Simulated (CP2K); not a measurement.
# UHF/STO-3G run of HO2 (hydroperoxy), part 2 of 2

CP2K 2026.2. The steps go on from the part before.

### 3 The singlet cation

Contents of molecule.xyz:

```xyz
3

O     -0.355150     0.941950    -0.088650
O     -0.244540    -0.359400    -0.172440
H      0.599690    -0.582550     0.261090
```

Contents of job.inp:

```
&GLOBAL
  PROJECT job
  RUN_TYPE ENERGY
  PRINT_LEVEL MEDIUM
&END

&FORCE_EVAL
  METHOD Quickstep
  &DFT
    BASIS_SET_FILE_NAME ./sto_3g.basis
    POTENTIAL_FILE_NAME POTENTIAL
    CHARGE 1
    MULTIPLICITY 1
    # Quickstep
    &QS
      METHOD GAPW
      EPS_DEFAULT 1.0E-10
    &END
    # plane-wave cutoff in Ry
    &MGRID
      CUTOFF 280
      REL_CUTOFF 50
      NGRIDS 4
    &END
    # no periodic images
    &POISSON
      PERIODIC NONE
      POISSON_SOLVER WAVELET
    &END
    # self-consistent field
    &SCF
      SCF_GUESS ATOMIC
      EPS_SCF 1.0E-07
      MAX_SCF 100
      ADDED_MOS 10
      &DIAGONALIZATION
        ALGORITHM STANDARD
      &END
      &MIXING
        METHOD DIRECT_P_MIXING
        ALPHA 0.4
      &END
    &END
    &XC
      &XC_FUNCTIONAL NONE
      &END
      &HF
        FRACTION 1
        &SCREENING
          EPS_SCHWARZ 1.0E-10
          SCREEN_ON_INITIAL_P F
        &END
        &INTERACTION_POTENTIAL
          POTENTIAL_TYPE COULOMB
        &END
        &MEMORY
          MAX_MEMORY 1050
        &END
      &END
    &END
    # extra output
    &PRINT
      &MOMENTS
        PERIODIC F
        REFERENCE COM
        MAX_MOMENT 1
      &END
      &MO ON
        ENERGIES T
        OCCUPATION_NUMBERS T
        NDIGITS 6
        &EACH
          QS_SCF 0
        &END
        ADD_LAST NUMERIC
      &END
      &LOWDIN ON
      &END
      &HIRSHFELD OFF
      &END
    &END
  &END
  # structure
  &SUBSYS
    &CELL
      ABC [angstrom] 11.5 11.5 11.5
      PERIODIC NONE
    &END
    &TOPOLOGY
      COORD_FILE_NAME molecule.xyz
      COORD_FILE_FORMAT XYZ
      &CENTER_COORDINATES
      &END
    &END
    &KIND O
      BASIS_SET STO-3G
      POTENTIAL ALL
      LEBEDEV_GRID 194
      RADIAL_GRID 100
    &END
    &KIND H
      BASIS_SET STO-3G
      POTENTIAL ALL
      LEBEDEV_GRID 194
      RADIAL_GRID 100
    &END
  &END
&END
```

On the command line:

```
$ OMP_NUM_THREADS=1 cp2k.psmp -i job.inp > job.out 2>&1
```

What it wrote:

```text
CP2K| version string:                                       CP2K version 2026.2
 CP2K| Input file name                                                   job.inp

 GLOBAL| Basis set file name                                      ./sto_3g.basis
 GLOBAL| Potential file name                                           POTENTIAL
 GLOBAL| Coordinate file name                                       molecule.xyz
 GLOBAL| Method name                                                        CP2K
 GLOBAL| Project name                                                        job
 GLOBAL| Run type                                                         ENERGY
 GLOBAL| FFT library                                                       FFTW3
 GLOBAL| Diagonalization library                                       ScaLAPACK
 GLOBAL| Global print level                                               MEDIUM
 GLOBAL| Total number of message passing processes                             1
 GLOBAL| Number of threads for this process                                    1
 GLOBAL| CPU model name                                                  UNKNOWN

 CELL| Volume [angstrom^3]:                                          1520.875000
 CELL| Vector a [angstrom]:      11.500     0.000     0.000   |a| =    11.500000
 CELL| Vector b [angstrom]:       0.000    11.500     0.000   |b| =    11.500000
 CELL| Vector c [angstrom]:       0.000     0.000    11.500   |c| =    11.500000
 CELL| Angle (b,c), alpha [degree]:                                    90.000000
 CELL| Angle (a,c), beta  [degree]:                                    90.000000
 CELL| Angle (a,b), gamma [degree]:                                    90.000000
 CELL| Numerically orthorhombic:                                             YES
 CELL| Periodicity                                                          NONE

 GENERATE|  Preliminary Number of Bonds generated:                             0
 GENERATE|  Achieved consistency in connectivity generation.

 *** WARNING in qs_environment.F:2210 :: More added MOs requested than     ***
 *** available. The full set of unoccupied MOs will be used. Use           ***
 *** 'ADDED_MOS -1' to always use all available MOs and to get rid of this ***
 *** warning.                                                              ***

 DFT| Spin restricted Kohn-Sham (RKS) calculation                            RKS
 DFT| Multiplicity                                                             1
 DFT| Number of spin states                                                    1
 DFT| Charge                                                                   1
 DFT| Self-interaction correction (SIC)                                       NO
 DFT| Cutoffs: density                                              1.000000E-10
 DFT|          gradient                                             1.000000E-10
 DFT|          tau                                                  1.000000E-10
 DFT|          cutoff_smoothing_range                               0.000000E+00
 DFT| XC density smoothing                                                  NONE
 DFT| XC derivatives                                                          PW

 FUNCTIONAL| NO EXCHANGE-CORRELATION FUNCTIONAL USED.

 QS| Method:                                                                GAPW
 QS| Density plane wave grid type                        NON-SPHERICAL FULLSPACE
 QS| Number of grid levels:                                                    4
 QS| Density cutoff [a.u.]:                                                140.0
 QS| Multi grid cutoff [a.u.]: 1) grid level                               140.0
 QS|                           2) grid level                                46.7
 QS|                           3) grid level                                15.6
 QS|                           4) grid level                                 5.2
 QS| Grid level progression factor:                                          3.0
 QS| Relative density cutoff [a.u.]:                                        25.0
 QS| Interaction thresholds: eps_pgf_orb:                                1.0E-05
 QS|                         eps_filter_matrix:                          0.0E+00
 QS|                         eps_core_charge:                            1.0E-12
 QS|                         eps_rho_gspace:                             1.0E-10
 QS|                         eps_rho_rspace:                             1.0E-10
 QS|                         eps_gvg_rspace:                             1.0E-05
 QS|                         eps_ppl:                                    1.0E-02
 QS|                         eps_ppnl:                                   1.0E-07
 QS| GAPW|      One center basis from orbital basis primitives
 QS| GAPW|                   eps_fit:                                    1.0E-04
 QS| GAPW|                   eps_iso:                                    1.0E-12
 QS| GAPW|                   eps_svd:                                    1.0E-08
 QS| GAPW|                   eps_cpc:                                    1.0E-10
 QS| GAPW|   atom-r-grid: quadrature:                                     GC_LOG
 QS| GAPW|      atom-s-grid:  max l :                                          2
 QS| GAPW|      max_l_rho0 :                                                   2
 QS| GAPW|      At least one kind is NOT PAW, i.e. it has only soft AO
 QS| GAPW|      The NOT PAW atoms are treated fully GPW

 ATOMIC KIND INFORMATION

  1. Atomic kind: O                                     Number of atoms:       2

     Orbital Basis Set                                                    STO-3G

[... 134 lines left out ...]
  Step     Update method      Time    Convergence         Total energy    Change
[... 25 lines left out ...]
  *** SCF run converged in    22 steps ***

  Electronic density on regular grids:        -11.5725100165        4.4274899835
  Core density on regular grids:                1.0000000001      -15.9999999999
  Hard and soft densities (Lebedev):          -16.4568140697      -12.0292574680
  Total Rho_soft + Rho1_hard - Rho1_soft      -16.0000666182
  Total charge density (r-space):             -15.0000666182
  Total Rho_soft + Rho0_soft (g-space):         0.9999333420

  Overlap energy of the core charge distribution:               0.00000003097252
  Self energy of the core charge distribution:               -147.23071441460647
  Core Hamiltonian energy:                                    -13.12267639953904
  Hartree energy:                                              42.14490542322050
  Exchange-correlation energy:                                  0.00000000000000
  Hartree-Fock Exchange energy:                               -16.18203639058371

  GAPW| Exc from hard and soft atomic rho1:                     0.00000000000000
  GAPW| local Eh = 1 center integrals:                        -13.41751394062116

  Total energy:                                              -147.80803569115733

 MO| EIGENVALUES AND OCCUPATION NUMBERS
 MO|
 MO|  Index      Eigenvalue [a.u.]        Eigenvalue [eV]             Occupation
 MO|      1             -21.062372            -573.136294               2.000000
 MO|      2             -21.000564            -571.454402               2.000000
 MO|      3              -1.993411             -54.243476               2.000000
[... 7 lines of this table left out ...]
 MO|     11               0.163756               4.456031               0.000000
 MO| Sum:                                                              16.000000
 MO| E(Fermi):           -0.896193 a.u.        -24.386662 eV
 MO| Band gap:            0.560583 a.u.         15.254228 eV

 !-----------------------------------------------------------------------------!
                     Mulliken Population Analysis

 #  Atom  Element  Kind  Atomic population                           Net charge
       1     O        1          7.552683                              0.447317
       2     O        1          7.882875                              0.117125
       3     H        2          0.564441                              0.435559
 # Total charge                             16.000000                  1.000000

 !-----------------------------------------------------------------------------!

 LOWDIN POPULATION ANALYSIS

 #  Atom  Element  Kind  Atomic population                           Net charge
       1     O        1          7.556058                              0.443942
       2     O        1          7.775264                              0.224736
       3     H        2          0.668678                              0.331322
 # Total charge                             16.000000                  1.000000

 ELECTRIC/MAGNETIC MOMENTS
  Reference Point [Bohr]             10.12015327     11.02634536     10.55806906
  Charges
    Electronic=    -16.00000000    Core=    17.00000000    Total=     1.00000000
  Dipoles are based on the traditional operator.
  Dipole moment [Debye]
    X=  0.2009242E+01 Y= -0.6820487E+00 Z=  0.1015110E+01  Total=      2.3521670

 ENERGY| Total FORCE_EVAL ( QS ) energy [hartree]           -147.808035691157329

 MEMORY| Estimated peak process memory [MiB]                                 672

 -------------------------------------------------------------------------------
 ----                             MULTIGRID INFO                            ----
 -------------------------------------------------------------------------------
 count for grid        1:            487          cutoff [a.u.]          140.00
 count for grid        2:            138          cutoff [a.u.]           46.67
 count for grid        3:             31          cutoff [a.u.]           15.56
 count for grid        4:              4          cutoff [a.u.]            5.19
 total gridlevel count  :            660

 -------------------------------------------------------------------------------
 -                                                                             -
 -                                T I M I N G                                  -
 -                                                                             -
 -------------------------------------------------------------------------------
 SUBROUTINE                       CALLS  ASD         SELF TIME        TOTAL TIME
                                MAXIMUM       AVERAGE  MAXIMUM  AVERAGE  MAXIMUM
 CP2K                                 1  1.0    0.025    0.025   14.721   14.721
 qs_energies                          1  2.0    0.000    0.000   14.254   14.254
 scf_env_do_scf                       1  3.0    0.000    0.000   13.981   13.981
 scf_env_do_scf_inner_loop           22  4.0    0.002    0.002   13.981   13.981
 qs_ks_update_qs_env                 22  5.0    0.000    0.000   11.306   11.306
 rebuild_ks_matrix                   22  6.0    0.000    0.000   11.305   11.305
 qs_ks_build_kohn_sham_matrix        22  7.0    0.003    0.003   11.305   11.305
 fft_wrap_pw1pw2                    292  9.2    0.004    0.004    8.421    8.421
 fft_wrap_pw1pw2_140                157 10.0    0.073    0.073    7.937    7.937
 pw_poisson_solve                    22  8.0    0.276    0.276    7.055    7.055
 fft3d_s                            293 11.2    4.894    4.894    4.903    4.903
 ps_wavelet_solve                    22  9.0    3.540    3.540    3.571    3.571
 qs_rho_update_rho_low               23  5.0    0.000    0.000    2.815    2.815
 calculate_rho_elec                  23  6.0    0.124    0.124    2.813    2.813
 pw_gather_s                        159 10.8    2.697    2.697    2.697    2.697
 -------------------------------------------------------------------------------

 -------------------------------------------------------------------------------
```

Wall time 15 s (1 thread of Arm Neoverse V1, shared host); peak memory 0.71 GiB.

### 4 Results

This closing draws on all 2 parts.

Level: UHF/STO-3G.

| quantity | value |
| --- | --- |
| doublet HO2: total energy | -148.19189 Eh |
| doublet HO2: dipole moment | 1.55 D |
| doublet HO2: HOMO energy (highest over α and β) | -9.65 eV |
| doublet HO2: LUMO energy (lowest over α and β) | 9.09 eV |
| doublet HO2: ⟨S²⟩ | 0.753 |
| singlet cation: total energy | -147.80804 Eh |
| singlet cation: HOMO energy | -24.39 eV |
| singlet cation: LUMO energy | -9.13 eV |
| singlet cation: HOMO–LUMO gap | 15.25 eV |
| vertical ionisation energy (to the singlet cation) | 10.445 eV |

**Reading.** Removing an electron at fixed nuclei costs 10.45 eV (1008 kJ/mol). Only the singlet of the ionised species was computed; a triplet could lie lower. In a minimal basis such a difference can be off by several eV, whatever the method.
